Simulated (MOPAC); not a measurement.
The NO⁻ anion is run here as a closed-shell singlet. Its electronic ground state is a triplet, as in the isoelectronic O₂, so the results are not those of the ground-state anion. MOPAC's "ground state" label means only that no vibration is imaginary.

MOPAC input (PM7):

```
PM7 FORCE THERMO(298,298) PRECISE LET CHARGE=-1 GEO-OK AUX(PRECISION=9) THREADS=1
NO

N    -0.00000000 1   -0.00000000 1   -0.64176863 1
O    -0.00000000 1   -0.00000000 1    0.55782282 1
```

From the last part of the output:

```
     O    2  14.601960  14.601951

          HEAT OF FORMATION =      32.372891 KCALS/MOLE

          ZERO POINT ENERGY       2.604 KCAL/MOL

           NORMAL COORDINATE ANALYSIS (Total motion = 1 Angstrom)

   Root No.       1

                 1 Sig

                1821.7

           1    0.5332
           2   -0.0000
           3   -0.0000
           4   -0.4668
           5    0.0000
           6    0.0000

           MASS-WEIGHTED COORDINATE ANALYSIS (NORMAL COORDINATES)

   Root No.       1

                 1 Sig

                1821.7

           1    0.7302
           2   -0.0000
           3   -0.0000
           4   -0.6832
           5    0.0000
           6    0.0000

          DESCRIPTION OF VIBRATIONS

 VIBRATION          1    1Sig        ATOM PAIR     ENERGY CONTRIBUTION    RADIAL
 FREQUENCY          1821.65         N 1 -- O 2        +100.0% (100.0%)    100.0%
 TRANSITION DIPOLE   0.9259
 TRAVEL (Ang.)       0.0704
 REDUCED MASS        7.4684
 EFFECTIVE MASS     14.9204
 FORCE CONSTANT     14.6020

      SYMMETRY NUMBER FOR POINT-GROUP C*v =  1

          SYSTEM IS A GROUND STATE

 NO

          MOLECULE IS LINEAR

          THERE ARE  1 GENUINE VIBRATIONS IN THIS SYSTEM
          THIS THERMODYNAMICS CALCULATION IS LIMITED TO
          MOLECULES WHICH HAVE NO INTERNAL ROTATIONS

                    CALCULATED THERMODYNAMIC PROPERTIES
                                          *
   TEMP. (K)   PARTITION FUNCTION   H.O.F.    ENTHALPY  HEAT CAPACITY ENTROPY
                                   KCAL/MOL   CAL/MOLE    CAL/K/MOL  CAL/K/MOL

 298.00  VIB.     0.1000D+01                     0.7890     0.0233     0.0029
         ROT.     0.1320D+03                   592.1869     1.9872    11.6910
         INT.     0.1321D+03                   592.9759     2.0105    11.6940
         TRA.     0.1589D+27                  1480.4672     4.9680    36.1275
         TOT.                       32.373    2073.4431     6.9785    47.8215

   *: NOTE: HEATS OF FORMATION ARE RELATIVE TO THE
            ELEMENTS IN THEIR STANDARD STATE AT 298K
              (=  Standard Enthalpy of Formation).

            Hvib:  Zero-point energy is not included.
                   frequencies of less than zero cm-1 are not included.
            Hrot = (3/2)RT
            Htra = (3/2)RT + pV = (5/2)RT

            Heat capacity is Cp, not Cv

          For more information, see: HTTP://OpenMOPAC.net/Manual/thermochemistry.html

           FORCE CONSTANT IN CARTESIAN COORDINATES (Millidynes/A)

    ATOM   CHEMICAL       X               Y               Z
   NUMBER   SYMBOL  FORCE CONSTANT  FORCE CONSTANT  FORCE CONSTANT

      1       N       14.601960       -0.000028       -0.000028
      2       O       14.601960       -0.000028       -0.000028

 **********************
 *                    *
 * JOB ENDED NORMALLY *
 *                    *
 **********************

 == MOPAC DONE ==
```

The dipole moment of an ion depends on the origin.
